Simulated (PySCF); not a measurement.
# C4H8O− (doublet): open-shell or spin-flip excitations

What do calculations give for the open-shell or spin-flip excitations of C4H8O− (doublet) (`CC(C)[CH][O-]`)?

Computed with PySCF 2.14.0 and routines of our own; the level stands in each step. Atoms count from 0.

## 1. The system as given

13 atoms, charge -1, multiplicity 2; geometry from: GFN2-xTB.

## 2. Open-shell or spin-flip excitations: unrestricted TDDFT wB97X-D/def2-SVPD in water

Job settings and geometry (Å):

```
{"job": {"kind": "uabs", "xc": "wB97X-D", "basis": "def2-SVPD", "nstates": 10, "tda": false, "solvent": "water", "pol": false}, "charge": -1, "multiplicity": 2}
C     -0.264730     1.402419    -0.021383
C      0.187205    -0.018538    -0.388542
C     -0.931620    -1.008428     0.028429
C      1.533538    -0.337489     0.224476
O      2.382007    -1.140852    -0.367703
H     -0.345184     1.495878     1.062018
H     -1.238365     1.642763    -0.460105
H      0.463184     2.133674    -0.369920
H      0.294212    -0.084659    -1.479356
H     -0.635892    -2.019688    -0.242418
H     -1.889976    -0.781148    -0.454641
H     -1.074590    -0.972234     1.109047
H      1.515821    -0.311213     1.342371
```

Method: unrestricted TDDFT wB97X-D/def2-SVPD, vertical, IEF-PCM water (non-equilibrium linear response), core orbitals frozen in the response.

Run with:

```bash
$ OMP_NUM_THREADS=1 python excited_run.py task.json out
```

The driver reads the jobs from task.json and runs them one after another.

What it wrote:

```text
coarse grid: 10392 points
cycle   1  E = -232.0941326536  dE =  3.092e-01  |g| = 5.902e-01  |ddm| = 3.326e+00
cycle   2  E = -231.9570310965  dE =  1.371e-01  |g| = 8.756e-01  |ddm| = 2.498e+00
cycle   3  E = -232.2498487845  dE = -2.928e-01  |g| = 4.899e-02  |ddm| = 1.528e+00
cycle   4  E = -232.2510928806  dE = -1.244e-03  |g| = 2.559e-02  |ddm| = 1.888e-01
cycle   5  E = -232.2514934781  dE = -4.006e-04  |g| = 5.561e-03  |ddm| = 9.293e-02
cycle   6  E = -232.2515408007  dE = -4.732e-05  |g| = 2.187e-03  |ddm| = 6.199e-02
cycle   7  E = -232.2515514944  dE = -1.069e-05  |g| = 1.141e-03  |ddm| = 4.235e-02
cycle   8  E = -232.2515550693  dE = -3.575e-06  |g| = 4.819e-04  |ddm| = 3.285e-02
final grid: 99016 points
cycle   9  E = -232.2936269048  dE = -8.392e-05  |g| = 3.244e-03  |ddm| = 8.044e-02
cycle  10  E = -232.2936338059  dE = -6.901e-06  |g| = 2.545e-03  |ddm| = 2.543e-02
cycle  11  E = -232.2936374723  dE = -3.666e-06  |g| = 9.545e-04  |ddm| = 7.466e-03
cycle  12  E = -232.2936389146  dE = -1.442e-06  |g| = 6.289e-04  |ddm| = 1.254e-02
cycle  13  E = -232.2936395612  dE = -6.466e-07  |g| = 2.339e-04  |ddm| = 9.665e-03
cycle  14  E = -232.2936397663  dE = -2.051e-07  |g| = 4.801e-05  |ddm| = 9.129e-03
cycle  15  E = -232.2936397754  dE = -9.083e-09  |g| = 2.270e-05  |ddm| = 2.019e-03
cycle  16  E = -232.2936397769  dE = -1.572e-09  |g| = 8.887e-06  |ddm| = 9.371e-04
cycle  17  E = -232.2936397772  dE = -2.390e-10  |g| = 2.935e-06  |ddm| = 4.342e-04
converged SCF energy = -232.2936397772

<S^2> of the reference = 0.7550 (exact 0.7500)

Excitations
state   eV       nm        f      <S^2>   main configurations
  1   3.0150    411.2   0.00991   0.762   Ha->La 0.62, Ha->L+1a 0.22, Ha->L+2a 0.09
  2   3.7450    331.1   0.00327   0.764   Ha->L+2a 0.48, Ha->L+3a 0.41
  3   3.9114    317.0   0.01279   0.766   Ha->L+1a 0.61, Ha->La 0.21
  4   4.0900    303.1   0.02015   0.771   Hb->Lb 0.29, Ha->L+3a 0.25, Ha->L+2a 0.17, Ha->L+5a 0.09
  5   4.1055    302.0   0.00930   0.776   Hb->Lb 0.45, Ha->L+3a 0.13, Ha->L+2a 0.13
  6   5.1549    240.5   0.00849   0.764   Ha->L+4a 0.56, Ha->L+5a 0.23
  7   5.2723    235.2   0.03610   0.771   Ha->L+5a 0.44, Ha->L+4a 0.24, Ha->L+3a 0.11
  8   5.4143    229.0   0.00362   0.770   Ha->L+7a 0.72, Ha->L+8a 0.09
  9   5.5749    222.4   0.00595   0.771   Ha->L+6a 0.75, Ha->L+9a 0.09
 10   5.8441    212.2   0.00415   1.613   Hb->L+2b 0.30, Hb->L+1b 0.25, Ha->L+8a 0.19
```

Run time: 40 s. Hardware: 1 thread of Arm Neoverse V1, shared host; peak memory 0.64 GiB.

From this job:

```tsv
quantity	value
⟨S²⟩	0.755
```

Löwdin spin populations:

C0 0.02; C1 0.04; C2 0.04; C3 0.51; O4 0.32; H5 0.00; H6 0.00; H7 0.01; H8 0.00; H9 0.00; H10 0.01; H11 0.00; H12 0.05

With diffuse functions Löwdin's scheme smears the spin, so small populations can have the wrong sign.

## 3. Open-shell or spin-flip excitations: unrestricted TDDFT wB97X-D/def2-SVPD

The job, as its differences from that of step 2:

```diff
@@ -1,2 +1,2 @@
-{"job": {"kind": "uabs", "xc": "wB97X-D", "basis": "def2-SVPD", "nstates": 10, "tda": false, "solvent": "water", "pol": false}, "charge": -1, "multiplicity": 2}
+{"job": {"kind": "uabs", "xc": "wB97X-D", "basis": "def2-SVPD", "nstates": 10, "tda": false}, "charge": -1, "multiplicity": 2}
 C     -0.264730     1.402419    -0.021383
```

Level: unrestricted TDDFT wB97X-D/def2-SVPD, vertical, gas phase, core orbitals frozen in the response.

What it wrote:

```text
coarse grid: 10392 points
cycle   1  E = -231.9618978568  dE =  4.411e-01  |g| = 6.151e-01  |ddm| = 3.325e+00
cycle   2  E = -231.1871205942  dE =  7.748e-01  |g| = 1.340e+00  |ddm| = 8.317e+01
cycle   3  E = -232.1306584576  dE = -9.435e-01  |g| = 1.538e-01  |ddm| = 8.314e+01
cycle   4  E = -232.1438424018  dE = -1.318e-02  |g| = 5.820e-02  |ddm| = 7.374e-01
cycle   5  E = -232.1459436618  dE = -2.101e-03  |g| = 1.131e-02  |ddm| = 2.071e-01
cycle   6  E = -232.1461602931  dE = -2.166e-04  |g| = 5.226e-03  |ddm| = 1.748e-01
cycle   7  E = -232.1462271963  dE = -6.690e-05  |g| = 2.932e-03  |ddm| = 1.027e-01
cycle   8  E = -232.1462464188  dE = -1.922e-05  |g| = 1.103e-03  |ddm| = 6.651e-02
cycle   9  E = -232.1462502267  dE = -3.808e-06  |g| = 3.891e-04  |ddm| = 3.778e-02
final grid: 99016 points
cycle  10  E = -232.1884843213  dE = -8.222e-05  |g| = 3.514e-03  |ddm| = 9.372e-02
cycle  11  E = -232.1884900422  dE = -5.721e-06  |g| = 3.197e-03  |ddm| = 3.849e-02
cycle  12  E = -232.1884949223  dE = -4.880e-06  |g| = 1.055e-03  |ddm| = 9.749e-03
cycle  13  E = -232.1884961875  dE = -1.265e-06  |g| = 6.328e-04  |ddm| = 1.538e-02
cycle  14  E = -232.1884969089  dE = -7.215e-07  |g| = 2.332e-04  |ddm| = 1.704e-02
cycle  15  E = -232.1884970878  dE = -1.788e-07  |g| = 5.856e-05  |ddm| = 1.291e-02
cycle  16  E = -232.1884970989  dE = -1.112e-08  |g| = 2.443e-05  |ddm| = 3.692e-03
cycle  17  E = -232.1884971011  dE = -2.185e-09  |g| = 1.083e-05  |ddm| = 1.865e-03
cycle  18  E = -232.1884971016  dE = -5.337e-10  |g| = 4.596e-06  |ddm| = 1.163e-03
converged SCF energy = -232.1884971016

Static polarisability (au): isotropic 75.322, principal 63.701 78.900 83.365

<S^2> of the reference = 0.7552 (exact 0.7500)

Excitations
state   eV       nm        f      <S^2>   main configurations
  1   1.8621    665.8   0.01393   0.762   Ha->La 0.85, Ha->L+3a 0.09
  2   2.5873    479.2   0.00279   0.760   Ha->L+2a 0.67, Ha->L+1a 0.14
  3   2.6962    459.8   0.01798   0.762   Ha->L+1a 0.79, Ha->L+2a 0.14
  4   2.9762    416.6   0.00054   0.761   Ha->L+3a 0.78
  5   3.6649    338.3   0.00235   0.777   Hb->L+1b 0.19, Hb->L+4b 0.18, Ha->L+4a 0.18, Hb->L+3b 0.14
  6   3.7398    331.5   0.00761   0.770   Ha->L+4a 0.50, Ha->L+5a 0.10, Hb->L+1b 0.09, Hb->L+4b 0.08
  7   4.0381    307.0   0.00345   0.765   Ha->L+5a 0.68, Ha->L+4a 0.17
  8   4.2323    292.9   0.04311   0.765   Ha->L+6a 0.77
  9   4.4349    279.6   0.00956   0.766   Ha->L+7a 0.71, Ha->L+6a 0.09
 10   4.7078    263.4   0.02105   0.771   Ha->L+8a 0.63, Ha->L+9a 0.12
```

Wall time 45 s (1 thread of Arm Neoverse V1, shared host); peak memory 0.61 GiB.

Warnings kept with the result: the highest occupied orbital has positive energy: the anion is not bound at this level.

From this job:

```tsv
quantity	value
⟨S²⟩	0.755
```

## 4. Open-shell or spin-flip excitations: unrestricted TDDFT wB97X-D/6-31G

The job, as its differences from that of step 3:

```diff
@@ -1,2 +1,2 @@
-{"job": {"kind": "uabs", "xc": "wB97X-D", "basis": "def2-SVPD", "nstates": 10, "tda": false}, "charge": -1, "multiplicity": 2}
+{"job": {"kind": "uabs", "xc": "wB97X-D", "basis": "6-31G", "nstates": 2, "tda": false}, "charge": -1, "multiplicity": 2}
 C     -0.264730     1.402419    -0.021383
```

Level: unrestricted TDDFT wB97X-D/6-31G, vertical, gas phase, core orbitals frozen in the response.

What it wrote:

```text
coarse grid: 10392 points
cycle   1  E = -232.1077955607  dE =  5.692e-01  |g| = 6.376e-01  |ddm| = 2.277e+00
cycle   2  E = -231.9665524668  dE =  1.412e-01  |g| = 9.136e-01  |ddm| = 2.835e+00
cycle   3  E = -232.2945132483  dE = -3.280e-01  |g| = 7.239e-02  |ddm| = 1.902e+00
cycle   4  E = -232.2975352170  dE = -3.022e-03  |g| = 3.362e-02  |ddm| = 1.276e-01
cycle   5  E = -232.2983005268  dE = -7.653e-04  |g| = 8.327e-03  |ddm| = 6.441e-02
cycle   6  E = -232.2984125674  dE = -1.120e-04  |g| = 3.677e-03  |ddm| = 3.979e-02
cycle   7  E = -232.2984360250  dE = -2.346e-05  |g| = 1.675e-03  |ddm| = 1.860e-02
cycle   8  E = -232.2984407998  dE = -4.775e-06  |g| = 4.106e-04  |ddm| = 9.305e-03
final grid: 99016 points
cycle   9  E = -232.2554577587  dE = -9.298e-05  |g| = 3.962e-03  |ddm| = 2.126e-02
cycle  10  E = -232.2554647264  dE = -6.968e-06  |g| = 2.948e-03  |ddm| = 8.274e-03
cycle  11  E = -232.2554694763  dE = -4.750e-06  |g| = 5.001e-04  |ddm| = 3.705e-03
cycle  12  E = -232.2554699568  dE = -4.805e-07  |g| = 3.908e-04  |ddm| = 2.488e-03
cycle  13  E = -232.2554700569  dE = -1.001e-07  |g| = 1.163e-04  |ddm| = 1.019e-03
cycle  14  E = -232.2554700988  dE = -4.185e-08  |g| = 6.733e-05  |ddm| = 9.151e-04
cycle  15  E = -232.2554701033  dE = -4.552e-09  |g| = 1.193e-05  |ddm| = 2.776e-04
cycle  16  E = -232.2554701037  dE = -3.911e-10  |g| = 2.985e-06  |ddm| = 1.152e-04
converged SCF energy = -232.2554701037

Static polarisability (au): isotropic 50.335, principal 43.647 48.080 59.278

<S^2> of the reference = 0.7534 (exact 0.7500)

Excitations
state   eV       nm        f      <S^2>   main configurations
  1   3.3370    371.5   0.00430   0.766   Ha->La 0.94
  2   3.7215    333.2   0.00047   0.759   Hb->Lb 0.88
```

It took 8.1 s on 1 thread of Arm Neoverse V1, shared host; peak memory 0.61 GiB.

Warnings kept with the result: the highest occupied orbital has positive energy: the anion is not bound at this level.

Key values:

```tsv
quantity	value
⟨S²⟩	0.753
```

## 5. What came out

| quantity | value |
| --- | --- |
| lowest and brightest state of nearly pure spin, of 10 (step 2, unrestricted TDDFT wB97X-D/def2-SVPD in water) | 3.02 eV; 5.27 eV, f = 0.036 |
| lowest and brightest state of nearly pure spin, of 10 (step 3, unrestricted TDDFT wB97X-D/def2-SVPD) | 1.86 eV; 4.23 eV, f = 0.043 |
| lowest and brightest state of nearly pure spin, of 2 (step 4, unrestricted TDDFT wB97X-D/6-31G) | 3.34 eV; 3.34 eV, f = 0.004 |

In words: States whose ⟨S²⟩ lies well above the reference's are mixtures of spin states, an artefact of the unrestricted response, and are left out of the summary. For an anion in the gas phase, states above the energy of detachment are held by the basis alone, so excitations and responses hang on it. The lowest state of nearly pure spin runs from 1.86 to 3.34 eV over the runs.
